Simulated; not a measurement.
Spin states of hydrogen cyanide, started from a rough parent molecule geometry. Each multiplicity (1, 3) was relaxed separately from this start (or a copy with other small noise):

```xyz
3

C      0.0065    -0.0081     0.0372
N      1.0934     0.0228    -0.0141
H     -1.0999    -0.0147    -0.0231
```

Charge 0. Energies are electronic, without zero-point terms. Runs at multiplicity 5 are not shown (unconverged, doubtful or too high), so this orders the listed states alone. The multiplicity alone is fixed; the spatial state is the one that the search reached.

Task: Which multiplicity is lowest with PBE0/def2-TZVP (unrestricted), and by how much?

Result: Singlet < triplet. The singlet lies lowest; the triplet follows 105.4 kcal/mol above it.

| state | ΔE (kcal/mol) | <S²> | point group | bonding | Hessian |
|---|---|---|---|---|---|
| singlet | 0.0 | 0.00 | C∞v | same bonds | minimum |
| triplet | 105.4 | 2.00 | Cs | same bonds | minimum |

- singlet: Distances (Å): C1–N2 1.146, C1–H3 1.069; angles (°): N2–C1–H3 180.0.
- triplet: Bond lengths (Å): C1–N2 1.276, C1–H3 1.109; angles (°): N2–C1–H3 121.1.
